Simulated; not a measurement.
**BLYP/aug-cc-pVDZ run of CH3FO (SMILES OCF)**

What is the vertical ionisation energy of CH3FO at BLYP/aug-cc-pVDZ? 

The calculation is run with an electronic-structure code.

42 further runs of the same task are left out: 42 set aside as unsound or not needed. Runs told in other sessions of the task aren't counted.

### 1 The structure to begin with

CH3FO: 6 atoms, total charge 0, spin state singlet. As SMILES, `OCF`. Geometry: relaxed at PBE0-D4/def2-TZVP. This is one conformer, not always the lowest.

Bond lengths: O1–C2 1.370 Å, C2–F3 1.381 Å, O1–H4 0.962 Å, C2–H5 1.096 Å, C2–H6 1.091 Å. Angles: O1–C2–F3 111.1°, O1–C2–H5 112.9°, O1–C2–H6 107.4°, F3–C2–H5 106.3°, F3–C2–H6 107.8°, C2–O1–H4 109.3°, H5–C2–H6 111.3°.

### 2 The energy at BLYP/aug-cc-pVDZ

run.yaml reads:

```yaml
crystal:
  periodic: [false, false, false]
  atoms:
    - {symbol: O, position_ang: [-0.794000, -0.697200, -0.247400]}
    - {symbol: C, position_ang: [0.250200, 0.049000, 0.230800]}
    - {symbol: F, position_ang: [-0.094100, 1.383200, 0.323800]}
    - {symbol: H, position_ang: [-0.928700, -0.495100, -1.178000]}
    - {symbol: H, position_ang: [1.136800, 0.004900, -0.412500]}
    - {symbol: H, position_ang: [0.472100, -0.308800, 1.237300]}
basis:
  gaussian: {orbitals: aug-cc-pVDZ}
output: {orbitals: {seedname: orbitals}}
hamiltonian: {xc: {name: BLYP}}
accuracy: high
```

On the command line:

```sh
dft run run.yaml --threads 1 --pin off --max-ram 2610MiB --events-out events.jsonl --progress --plain --runs-dir runs
```

What it wrote:

```text
Warning: RAYON_NUM_THREADS=1 ignored (pool sized by the plan → 1); use --threads N
Functional definition: BLYP
  name "BLYP"
  parameter beta = 0.0042
  parameter a = 0.04918
  parameter b = 0.132
  parameter c = 0.2533
  parameter d = 0.349
  exchange = b88_x(beta = beta)
  correlation = lyp_c(a = a, b = b, c = c, d = d)
1952 factors; integrals over basis functions are off by at most 3.1e-9 eV
mean field evaluation 1: about -5843.2425 eV, gradient 5.6e1 eV
mean field evaluation 2: about -5822.6113 eV, gradient 1.2e2 eV
mean field evaluation 4: about -5849.2219 eV, gradient 8.6e0 eV
mean field evaluation 8: about -5849.3465 eV, gradient 8.5e-1 eV
mean field evaluation 16: about -5849.3478 eV, gradient 1.0e-5 eV
mean field -5849.34777168 eV, -214.9595657787 hartree, gradient 3.9e-8 eV, S^2 0.000000; 0 other end points of the search recorded, 0 dependent functions left out
reference -5849.34782686 eV, -214.9595678067 hartree; 13, 13 occupied and 83, 83 virtual orbitals, 1952 factors
Total energy: -5849.34782686 eV, -214.9595678067 hartree
```

Run time: 6.6 s. Hardware: 1 thread of Arm Neoverse V2, shared host; peak memory 0.23 GiB.

### 3 The doublet cation

run.yaml: that of step 2 with these lines changed.

```diff
@@ -10,5 +10,11 @@
 basis:
-  gaussian: {orbitals: aug-cc-pVDZ}
+  gaussian:
+    orbitals: aug-cc-pVDZ
+total_charge: 1
+magnetization:
+  spin_polarized: true
+  initial_magnetization: 1
+hamiltonian:
+  xc: {name: BLYP}
+accuracy: high
 output: {orbitals: {seedname: orbitals}}
-hamiltonian: {xc: {name: BLYP}}
-accuracy: high
```

On the command line:

```sh
dft run run.yaml --threads 1 --pin off --max-ram 2610MiB --events-out events.jsonl --progress --plain --runs-dir runs
```

What it wrote, cut to the lines that bear on the results:

```text
Warning: RAYON_NUM_THREADS=1 ignored (pool sized by the plan → 1); use --threads N
[... 9 set-up lines as earlier in the session ...]
1952 factors; integrals over basis functions are off by at most 3.1e-9 eV
mean field evaluation 1: about -5826.3261 eV, gradient 5.7e1 eV
mean field evaluation 2: about -5795.2925 eV, gradient 1.0e2 eV
mean field evaluation 4: about -5834.7239 eV, gradient 2.8e1 eV
mean field evaluation 8: about -5837.8378 eV, gradient 4.5e-1 eV
mean field evaluation 16: about -5837.8356 eV, gradient 1.6e-3 eV
mean field evaluation 32: about -5837.7479 eV, gradient 4.1e0 eV
mean field -5837.83561219 eV, -214.5365017207 hartree, gradient 1.7e-8 eV, S^2 0.752284; 4 other end points of the search recorded, 0 dependent functions left out
reference -5837.83566613 eV, -214.5365037033 hartree; 13, 12 occupied and 83, 84 virtual orbitals, 1952 factors
Total energy: -5837.83566613 eV, -214.5365037033 hartree
```

Run time: 9.9 s. Hardware: 1 thread of Arm Neoverse V2, shared host; peak memory 0.28 GiB.

### 4 Summary of results

Level: BLYP/aug-cc-pVDZ.

| quantity | value |
| --- | --- |
| singlet CH3FO: total energy | -214.95957 Eh |
| singlet CH3FO: HOMO energy | -7.42 eV |
| singlet CH3FO: LUMO energy | -0.85 eV |
| singlet CH3FO: HOMO–LUMO gap | 6.57 eV |
| doublet cation: total energy | -214.53650 Eh |
| doublet cation: HOMO energy (highest over α and β) | -16.33 eV |
| doublet cation: LUMO energy (lowest over α and β) | -15.64 eV |
| doublet cation: ⟨S²⟩ | 0.752 |
| vertical ionisation energy (to the doublet cation) | 11.512 eV |

**Reading.** The vertical ionisation energy comes to 11.51 eV (1111 kJ/mol). −ε(HOMO) before ionisation, 7.42 eV, is 4.09 eV below this ionisation energy.
